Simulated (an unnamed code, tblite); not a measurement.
Cost and result up the ladder for C₆H₄ (10 atoms). Total charge 0; singlet. Geometry: B3LYP-D4/def2-SVP.

Cartesian coordinates in Å:
```
C 0.8689 0.6100 -0.3878
C 0.6183 0.5575 0.9739
C -0.2324 -0.2790 -1.0703
C -0.5142 -0.2672 1.1777
C 0.7501 0.3897 -1.7178
C -1.0243 -0.7684 -0.0442
H -0.9434 -0.4902 2.1606
H 1.1792 0.6125 -2.7004
H 1.1869 1.0590 1.7574
H -1.8891 -1.4240 -0.1490
```

The unnamed code on 4 threads of Arm Neoverse N1 on a shared host; xTB runs through tblite. Times are rough, summed over both states, and most runs start from the orbitals of an earlier one. ωB97M-V/def2-TZVP serves as the yardstick here, not as an exact answer. The other state is a quintet at its own geometry, which has other bonds, so the gap mixes isomer and spin.

The xTB rows come from tblite. The structure comes from a short search, and lower isomers may exist.

Run but left out: HF/def2-TZVP, MP2/def2-TZVP (quintet: ⟨S²⟩ 6.42, where a pure state has 6.00).

xTB has no spin-polarisation term.

```
                          level  functions  wall time  quintet − singlet (eV)  difference from ωB97M-V/def2-TZVP (eV)                                  remarks
                       GFN1-xTB         32          –                    6.21                                    1.50                                        –
                       GFN2-xTB         28          –                    6.25                                    1.54                                        –
               PBE-D4/def2-TZVP        210      7.4 s                    4.66                                   -0.06                                        –
PBE0-D4/def2-TZVP (with forces)        210       14 s                    4.35                                   -0.36                                        –
            r2SCAN-D4/def2-TZVP        210       15 s                    4.03                                   -0.68                                        –
           r2SCAN0-D4/def2-TZVP        210       18 s                    3.80                                   -0.91  spin-contaminated (⟨S²⟩ 6.16) (quintet)
              ωB97M-V/def2-TZVP        210       34 s                    4.71                                    0.00                                        –
```
